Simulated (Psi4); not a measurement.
# C3H6O3 (1,3,5-trioxane): BLYP/def2-SVP

What is the energy change on altering one bond length of C3H6O3 (1,3,5-trioxane) at BLYP/def2-SVP? 

Program for the calculation: Psi4 1.11.

1 further run of the same task is left out (set aside as unsound or not needed).

### 1 The structure to begin with

C3H6O3 has 12 atoms, charge 0, and is taken as a singlet. As SMILES, `C1OCOCO1`. The shape is that of a PBE0-D4/def2-TZVP optimisation. The six-membered ring is boat-like, not the chair, which as a rule lies lower.

Bond lengths: C1–O2 1.406 Å, O2–C3 1.406 Å, C3–O4 1.398 Å, O4–C5 1.404 Å, C1–O6 1.398 Å, C5–O6 1.404 Å, C1–H7 1.100 Å, C1–H8 1.090 Å, C3–H9 1.090 Å, C3–H10 1.100 Å, C5–H11 1.097 Å, C5–H12 1.097 Å. Some angles: C1–O2–C3 110.4°, O2–C1–O6 110.7°, O2–C3–O4 110.7°, C3–O4–C5 110.4°, O4–C5–O6 110.9°, C1–O6–C5 110.4°, O2–C1–H7 109.9°, O2–C1–H8 108.0°, O6–C1–H7 110.3°, O6–C1–H8 107.8°.

### 2 The energy at BLYP/def2-SVP

Contents of input.inp:

```
memory 1.6 GB

molecule {
  0 1
  C
  O 1 1.406385
  C 2 1.406402 1 110.40068
  O 3 1.398312 2 110.65593 1 -31.98261
  C 4 1.404436 3 110.351 2 67.17838
  O 1 1.398348 2 110.65779 3 -31.91453
  H 1 1.099999 6 110.2593 5 -54.63923
  H 1 1.089638 7 110.26137 6 118.86225
  H 3 1.089658 4 107.75526 5 -175.00184
  H 3 1.100006 9 110.26197 4 -120.38695
  H 5 1.096807 4 106.13792 3 -153.21835
  H 5 1.096904 11 110.54291 4 121.21738
  units angstrom
  symmetry c1
  no_reorient
  no_com
}

set {
  basis def2-SVP
  reference rks
  puream true
  e_convergence 1e-09
  d_convergence 1e-08
  scf_type pk
  dft_radial_points 99
  dft_spherical_points 590
}

E = energy('blyp')
print_variables()
```

The run is started by

```
$ psi4 input.inp input.out -n 1
```

input.out:

```text
[...]
  Running in c1 symmetry.
[...]
  Nuclear repulsion =  272.881775150824524
[...]
  Multiplicity = 1
[...]
  Nalpha       = 24
  Nbeta        = 24
[...]
    Number of basis functions: 114
[...]
   @RKS iter   1:  -342.88665035278780    7.97507e-02   7.08757e-03 ADIIS/DIIS
[...]
   @RKS iter  11:  -343.19797767313025   -5.66160e-11   7.43582e-09 DIIS
[...]
    Orbital Energies [Eh]
    ---------------------
    Doubly Occupied:
       1A    -18.799935     2A    -18.799868     3A    -18.784400
       4A    -10.024901     5A    -10.019390     6A    -10.019356
       7A     -1.017682     8A     -0.921431     9A     -0.914183
      10A     -0.645754    11A     -0.643120    12A     -0.509804
      13A     -0.498674    14A     -0.481331    15A     -0.455094
      16A     -0.401505    17A     -0.401405    18A     -0.375103
      19A     -0.346809    20A     -0.311419    21A     -0.295175
      22A     -0.246045    23A     -0.223417    24A     -0.208799
[...]
  @RKS Final Energy:  -343.19797767313025
   => Energetics <=
    Nuclear Repulsion Energy =            272.8817751508245237
    One-Electron Energy =               -1009.6769600930545039
    Two-Electron Energy =                 437.8505202760460406
    DFT Exchange-Correlation Energy =     -44.2533130069462928
    Empirical Dispersion Energy =           0.0000000000000000
    VV10 Nonlocal Energy =                  0.0000000000000000
    Total Energy =                       -343.1979776731302536
[...]
 Multipole Moments:
 ------------------------------------------------------------------------------------
     Multipole            Electronic (a.u.)      Nuclear  (a.u.)        Total (a.u.)
 ------------------------------------------------------------------------------------
 L = 1.  Multiply by 2.5417464519 to convert [e a0] to [Debye]
 Dipole X            :         -0.0005825            0.0007115            0.0001290
 Dipole Y            :          0.5293480           -0.7559653           -0.2266173
 Dipole Z            :          0.3683865           -0.5259638           -0.1575772
 Magnitude           :                                                    0.2760181
[...]
```

It took 38 s on 1 thread of Intel Xeon Platinum 8375C at 2.90GHz (Ice Lake), shared host; peak memory 0.69 GiB.

### 3 The distorted shape: energy and forces at BLYP/def2-SVP

Contents of calc.dat:

```
memory 1600 mb

molecule molecule1 {
  0 1
  C     -1.011200     0.616703     1.270721
  O      0.180100     0.967403     1.930821
  C      1.071800     1.586903     1.036921
  O      0.913300     1.072603    -0.253679
  C     -0.340500     1.434203    -0.772979
  O     -1.297200     1.529603     0.250821
  H     -0.823100    -1.619600     0.365200
  H     -1.823400     0.663203     1.995621
  H      2.086400     1.359603     1.362921
  H      0.906400     2.674403     1.036621
  H     -0.604100     0.657903    -1.501579
  H     -0.310000     2.419403    -1.254279
  symmetry c1
}

set globals {
  basis def2-SVP
  puream true
  e_convergence 1e-09
  d_convergence 1e-08
  scf_type pk
  dft_radial_points 99
  dft_spherical_points 590
}

E, wfn = gradient('blyp', return_wfn=True)
oeprop(wfn, 'LOWDIN_CHARGES', 'DIPOLE', 'MAYER_INDICES', title='BLYP')
```

The run is started by

```
$ psi4 -i calc.dat -o calc.out -n 1
```

calc.out, cut to the lines that bear on the results:

```text
[...]
  Running in c1 symmetry.
[...]
  Nuclear repulsion =  268.714134046145773
[...]
  Multiplicity = 1
[...]
  Nalpha       = 24
  Nbeta        = 24
[...]
    Number of basis functions: 114
[...]
   @RKS iter   1:  -342.62158617042928    1.31424e-01   7.71958e-03 DIIS/ADIIS
[...]
   @RKS iter  15:  -343.06792779687402   -1.36424e-12   5.24955e-09 DIIS
[...]
  @RKS Final Energy:  -343.06792779687402
   => Energetics <=
    Nuclear Repulsion Energy =            268.7141340461457730
    One-Electron Energy =               -1000.2466576198581834
    Two-Electron Energy =                 432.4957475852638709
    DFT Exchange-Correlation Energy =     -44.0311518084254629
    Empirical Dispersion Energy =           0.0000000000000000
    VV10 Nonlocal Energy =                  0.0000000000000000
    Total Energy =                       -343.0679277968740166
[...]
  -Total Gradient:
     Atom            X                  Y                   Z
    ------   -----------------  -----------------  -----------------
       1       -0.014223081570    -0.018702037020    -0.003555325629
       2        0.026413542312     0.023141911001     0.001404242619
       3       -0.013073409787     0.000064675459     0.008852142901
       4       -0.008565962802     0.001885648704     0.005395332804
       5       -0.009361210346    -0.002734677352     0.012116403738
       6        0.008210430399     0.026311774171    -0.010934622593
       7        0.004909630776    -0.032684385491    -0.012287826810
       8        0.008758576882     0.015612001799    -0.004752275853
       9       -0.010570850900     0.001441480397    -0.004084119023
      10        0.002319100092    -0.011843443971    -0.003249562678
      11        0.004225685197     0.008141084158     0.005547691054
      12        0.000958406441    -0.010634658950     0.005558007671
[...]
```

Wall time 58 s (1 thread of Intel Xeon Platinum 8375C at 2.90GHz (Ice Lake), shared host); peak memory 0.69 GiB.

### 4 What came out

At BLYP/def2-SVP:

```
                                                         quantity          value
                                        first shape: total energy  -343.19798 Eh
                                       first shape: dipole moment         0.70 D
                                         first shape: HOMO energy       -5.68 eV
                                         first shape: LUMO energy        1.13 eV
                                       first shape: HOMO–LUMO gap        6.82 eV
                                    distorted shape: total energy  -343.06793 Eh
                                   distorted shape: dipole moment         3.21 D
                                     distorted shape: HOMO energy       -5.05 eV
                                     distorted shape: LUMO energy       -3.01 eV
                                   distorted shape: HOMO–LUMO gap        2.04 eV
                        distorted shape: largest force on an atom     1.813 eV/Å
energy change with the C1–H7 bond stretched from 1.100 to 2.420 Å       3.539 eV
```

One bond (distorted shape) is far stretched, which a spin-restricted single reference describes badly; a broken-symmetry solution may lie lower. With the C1–H7 bond stretched from 1.100 to 2.420 Å the energy rises by 3.54 eV (82 kcal/mol). The first shape isn't relaxed at this level, so the change isn't measured from a minimum. A restricted reference can't describe the breaking bond well at this length.
